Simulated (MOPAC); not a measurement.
**C4H8O2 (1,4-dioxane) at MNDOD**

Aim: the adiabatic ionisation energy of C4H8O2 (1,4-dioxane) at MNDOD, from 2 runs. 

The results are computed with MOPAC 23.2.5.

2 further runs of the same task are left out: 2 set aside as unsound or not needed.

**1. The system as given**

C4H8O2: 14 atoms, total charge 0, spin state singlet. As SMILES, `C1COCCO1`. All atoms were displaced at random from a relaxed shape. The six-membered ring is boat-like, not the chair, which as a rule lies lower. The run starts from this shape.

Bond lengths: C1–C2 1.508 Å, C2–O3 1.402 Å, O3–C4 1.404 Å, C4–C5 1.512 Å, C1–O6 1.440 Å, C5–O6 1.420 Å, C1–H7 1.112 Å, C1–H8 1.100 Å, C2–H9 1.091 Å, C2–H10 1.083 Å, C4–H11 1.103 Å, C4–H12 1.086 Å, C5–H13 1.113 Å, C5–H14 1.090 Å. Some angles: C1–C2–O3 111.4°, C2–C1–O6 111.7°, C2–O3–C4 115.1°, O3–C4–C5 110.3°, C4–C5–O6 112.3°, C1–O6–C5 112.1°, C1–C2–H9 109.1°, C1–C2–H10 110.0°, O3–C2–H9 109.6°, O3–C2–H10 107.6°.

**2. A geometry optimisation at MNDOD**

job.mop

```
MNDOD CYCLES=300 EF GNORM=0.02 MULLIK GRADIENTS DISP THREADS=1 AUX(PRECISION=6)
job C4H8O2
C1COCCO1
C     -0.743100     0.438546     1.050798
C      0.755620     0.279290     1.096763
O      1.186995    -0.752123     0.250281
C      0.361592    -0.996211    -0.858663
C     -0.338312     0.275583    -1.281553
O     -1.201997     0.776501    -0.271884
H     -1.222215    -0.508509     1.381924
H     -1.092983     1.239338     1.718865
H      1.223125     1.217891     0.796524
H      1.072000     0.032030     2.102725
H      0.981782    -1.363244    -1.693660
H     -0.376655    -1.760039    -0.631745
H      0.394522     1.064106    -1.563691
H     -0.982941     0.093686    -2.140889
```

The run is started by

```bash
$ mopac job.mop
```

job.out:

```text
MOPAC v23.2.5
MNDOD CALCULATION RESULTS
[...]
 *  GNORM      - EXIT WHEN GRADIENT NORM DROPS BELOW 0.020
[...]
           Empirical Formula: C4 H8 O2  =    14 atoms
      MOLECULAR POINT GROUP   :   D2
[...]
 CYCLE:     1 TIME:   0.008 TIME LEFT:  2.00D  GRAD.:   126.803 HEAT: -75.18852
[...]
 CYCLE:    55 TIME:   0.000 TIME LEFT:  2.00D  GRAD.:     0.027 HEAT: -87.21776
[...]
     SCF FIELD WAS ACHIEVED
[...]
                              SUM =        -87.21776 KCAL/MOL = FINAL HEAT OF FORMATION
          TOTAL ENERGY            =      -1269.65292 EV
          ELECTRONIC ENERGY       =      -4746.45791 EV
          CORE-CORE REPULSION     =       3476.80499 EV
          COSMO AREA              =        120.76 SQUARE ANGSTROMS
          COSMO VOLUME            =        109.36 CUBIC ANGSTROMS
          GRADIENT NORM           =          0.02724          =       0.00728 PER ATOM
          IONIZATION POTENTIAL    =         10.800571 EV
          HOMO LUMO ENERGIES (EV) =        -10.801  2.960
          NO. OF FILLED LEVELS    =         18
          MOLECULAR WEIGHT        =         88.1060         POINT GROUP:  D2
[...]
                             CARTESIAN COORDINATES
   1    C       -0.747707279     0.583071845     1.058449051
   2    C        0.747795702     0.173556921     1.197869912
   3    O        1.193255981    -0.757116352     0.250968377
   4    C        0.482652628    -0.954095802    -0.939467764
   5    C       -0.476087130     0.209188505    -1.328292802
   6    O       -1.185452752     0.769444709    -0.258630592
   7    H       -1.398657133    -0.183888164     1.557101561
   8    H       -0.914533206     1.545872899     1.606466072
   9    H        1.397431170     1.087921701     1.147224870
  10    H        0.909661534    -0.275301506     2.211528872
  11    H        1.233611866    -1.096446408    -1.758572206
  12    H       -0.095632089    -1.913812748    -0.867803603
  13    H        0.102112963     1.018664601    -1.848929004
[...]
              NET ATOMIC CHARGES AND DIPOLE CONTRIBUTIONS
  ATOM NO.   TYPE          CHARGE      No. of ELECS.   s-Pop       p-Pop
    1          C           0.136450        3.8635     1.22839     2.63516
    2          C           0.136420        3.8636     1.22843     2.63515
    3          O          -0.333507        6.3335     1.82178     4.51173
    4          C           0.136496        3.8635     1.22837     2.63514
    5          C           0.136401        3.8636     1.22842     2.63518
    6          O          -0.333487        6.3335     1.82181     4.51168
    7          H           0.005839        0.9942     0.99416
    8          H           0.024518        0.9755     0.97548
    9          H           0.006218        0.9938     0.99378
   10          H           0.024092        0.9759     0.97591
   11          H           0.024447        0.9756     0.97555
   12          H           0.005849        0.9942     0.99415
[...]
 DIPOLE           X         Y         Z       TOTAL
 POINT-CHG.    -0.005    -0.006     0.003     0.008
 HYBRID        -0.003    -0.005     0.001     0.006
 SUM           -0.008    -0.011     0.004     0.014
[...]
 * JOB ENDED NORMALLY *
[...]
```

Wall time 0.3 s (1 thread of Arm Neoverse N1, shared host).

Step by step:

| step | energy from the first frame kept (eV) | largest force (eV/Å) |
| --- | --- | --- |
| 0 | 0.0000 | 2.8551 |
| 3 | -0.2696 | 0.9336 |
| 6 | -0.3285 | 0.8072 |
| 9 | -0.3647 | 0.4360 |
| 12 | -0.3972 | 0.7606 |
| 15 | -0.4318 | 0.3665 |
| 18 | -0.4967 | 0.4657 |
| 21 | -0.5197 | 0.1377 |
| 24 | -0.5215 | 0.0382 |
| 27 | -0.5216 | 0.0057 |
| 30 | -0.5216 | 0.0019 |
| 33 | -0.5216 | 0.0017 |
| 36 | -0.5216 | 0.0018 |
| 39 | -0.5216 | 0.0043 |
| 42 | -0.5214 | 0.0253 |
| 45 | -0.5216 | 0.0010 |
| 48 | -0.5216 | 0.0029 |
| 51 | -0.5216 | 0.0008 |
| 54 | -0.5216 | 0.0007 |

After the run. Bond lengths: C1–C2 1.557 Å, C2–O3 1.400 Å, O3–C4 1.400 Å, C4–C5 1.557 Å, C1–O6 1.400 Å, C5–O6 1.400 Å, C1–H7 1.123 Å, C1–H8 1.120 Å, C2–H9 1.123 Å, C2–H10 1.120 Å, C4–H11 1.120 Å, C4–H12 1.123 Å, C5–H13 1.123 Å, C5–H14 1.120 Å. Some angles: C1–C2–O3 114.8°, C2–C1–O6 114.8°, C2–O3–C4 120.5°, O3–C4–C5 114.8°, C4–C5–O6 114.8°, C1–O6–C5 120.5°, C1–C2–H9 109.7°, C1–C2–H10 109.0°, O3–C2–H9 109.1°, O3–C2–H10 107.4°.

**3. The doublet cation: a structure relaxation at MNDOD**

calc.mop

```
mndod disp charge=1 gnorm=0.05 doublet cycles=300 aux(precision=9) threads=1
C4H8O2, MNDOD

C     -0.747707 +1     0.583072 +1     1.058449 +1
C      0.747796 +1     0.173557 +1     1.197870 +1
O      1.193256 +1    -0.757116 +1     0.250968 +1
C      0.482653 +1    -0.954096 +1    -0.939468 +1
C     -0.476087 +1     0.209189 +1    -1.328293 +1
O     -1.185453 +1     0.769445 +1    -0.258631 +1
H     -1.398657 +1    -0.183888 +1     1.557102 +1
H     -0.914533 +1     1.545873 +1     1.606466 +1
H      1.397431 +1     1.087922 +1     1.147225 +1
H      0.909662 +1    -0.275302 +1     2.211529 +1
H      1.233612 +1    -1.096446 +1    -1.758572 +1
H     -0.095632 +1    -1.913813 +1    -0.867804 +1
H      0.102113 +1     1.018665 +1    -1.848929 +1
H     -1.227607 +1    -0.169845 +1    -2.067654 +1
```

The run is started by

```bash
$ mopac calc.mop
```

calc.out, shortened:

```text
MOPAC v23.2.5
MNDOD CALCULATION RESULTS
[...]
 *  GNORM      - EXIT WHEN GRADIENT NORM DROPS BELOW 0.050
[...]
           Empirical Formula: C4 H8 O2  =    14 atoms
      MOLECULAR POINT GROUP   :   D2
[...]
 CYCLE:     1 TIME:   0.016 TIME LEFT:  2.00D  GRAD.:    49.336 HEAT:  153.9748
[...]
 CYCLE:   105 TIME:   0.008 TIME LEFT:  2.00D  GRAD.:     0.039 HEAT:  139.5367
[...]
     SCF FIELD WAS ACHIEVED
[...]
                              SUM =        139.53671 KCAL/MOL = FINAL HEAT OF FORMATION
          TOTAL ENERGY            =      -1259.82011 EV
          ELECTRONIC ENERGY       =      -4756.64004 EV
          CORE-CORE REPULSION     =       3496.81993 EV
          COSMO AREA              =        121.47 SQUARE ANGSTROMS
          COSMO VOLUME            =        110.63 CUBIC ANGSTROMS
          GRADIENT NORM           =          0.03898          =       0.01042 PER ATOM
          IONIZATION POTENTIAL    =         16.661879 EV
          ALPHA SOMO LUMO (EV)    =        -16.662 -3.253
          BETA  SOMO LUMO (EV)    =        -16.901 -9.033
          NO. OF ALPHA ELECTRONS  =         18
          NO. OF BETA  ELECTRONS  =         17
          MOLECULAR WEIGHT        =         88.1060         POINT GROUP:  C2v
[...]
                             CARTESIAN COORDINATES
[...]
              NET ATOMIC CHARGES AND DIPOLE CONTRIBUTIONS
  ATOM NO.   TYPE          CHARGE      No. of ELECS.   s-Pop       p-Pop
    1          C           0.116176        3.8838     1.26255     2.62127
    2          C           0.116216        3.8838     1.26255     2.62124
    3          O          -0.130976        6.1310     1.80863     4.32235
    4          C           0.116174        3.8838     1.26250     2.62132
    5          C           0.116151        3.8838     1.26251     2.62134
    6          O          -0.130943        6.1309     1.80867     4.32227
    7          H           0.084261        0.9157     0.91574
    8          H           0.115096        0.8849     0.88490
    9          H           0.115147        0.8849     0.88485
   10          H           0.084135        0.9159     0.91586
   11          H           0.115059        0.8849     0.88494
   12          H           0.084262        0.9157     0.91574
[...]
                    (S**2)  =    0.762066
[...]
 * JOB ENDED NORMALLY *
[...]
```

Run time: 0.76 s. Hardware: 1 thread of Arm Neoverse N1, shared host.

Step by step:

| step | energy from the first frame kept (eV) | largest force (eV/Å) |
| --- | --- | --- |
| 0 | 0.0000 | 0.8599 |
| 5 | -0.2058 | 0.9172 |
| 10 | -0.2305 | 0.1962 |
| 15 | -0.2327 | 0.0301 |
| 20 | -0.2334 | 0.0408 |
| 25 | -0.2349 | 0.0261 |
| 30 | -0.2354 | 0.0104 |
| 35 | -0.2355 | 0.0259 |
| 40 | -0.2433 | 0.0977 |
| 45 | -0.2847 | 0.4055 |
| 50 | -0.3292 | 0.1927 |
| 55 | -0.3542 | 0.0819 |
| 60 | -0.3632 | 0.0543 |
| 65 | -0.3641 | 0.0697 |
| 70 | -0.3648 | 0.0380 |
| 75 | -0.3690 | 0.0357 |
| 80 | -0.3999 | 0.3803 |
| 85 | -0.5452 | 0.3537 |
| 90 | -0.6154 | 0.5552 |
| 95 | -0.6260 | 0.0310 |
| 100 | -0.6261 | 0.0065 |
| 104 | -0.6261 | 0.0008 |

After the run. Bond lengths: C1–C2 1.639 Å, C2–O3 1.381 Å, O3–C4 1.381 Å, C4–C5 1.639 Å, C1–O6 1.381 Å, C5–O6 1.381 Å, C1–H7 1.119 Å, C1–H8 1.117 Å, C2–H9 1.117 Å, C2–H10 1.119 Å, C4–H11 1.117 Å, C4–H12 1.119 Å, C5–H13 1.117 Å, C5–H14 1.119 Å. Some angles: C1–C2–O3 108.3°, C2–C1–O6 108.4°, C2–O3–C4 121.3°, O3–C4–C5 108.4°, C4–C5–O6 108.3°, C1–O6–C5 121.3°, C1–C2–H9 109.6°, C1–C2–H10 106.5°, O3–C2–H9 108.6°, O3–C2–H10 113.8°.

**4. Results**

Level: MNDOD.

```
                                                               quantity           value
                                  run 1, MNDOD: total energy at the end    -46.65888 Eh
                                            run 1, MNDOD: dipole moment          0.01 D
                                              run 1, MNDOD: HOMO energy       -10.80 eV
                                              run 1, MNDOD: LUMO energy         2.96 eV
                                            run 1, MNDOD: HOMO–LUMO gap        13.76 eV
                                        run 1, MNDOD: heat of formation  -87.2 kcal/mol
                                doublet cation: total energy at the end    -46.29754 Eh
                             doublet cation: HOMO energy (over α and β)       -16.66 eV
                             doublet cation: LUMO energy (over α and β)        -9.03 eV
                                      doublet cation: heat of formation  139.5 kcal/mol
                                                   doublet cation: ⟨S²⟩           0.762
adiabatic ionisation energy (to the doublet cation, no zero-point term)        9.833 eV
```

In words: The adiabatic ionisation energy (to the doublet cation, no zero-point term) is 9.83 eV (949 kJ/mol). The optimisation (run 1, MNDOD) took 54 steps and changed the energy by -0.522 eV. Mulliken charges (run 1, MNDOD) run from -0.39 on O3 to +0.10 on C4. The optimisation (doublet cation) took 104 steps and changed the energy by -0.626 eV.
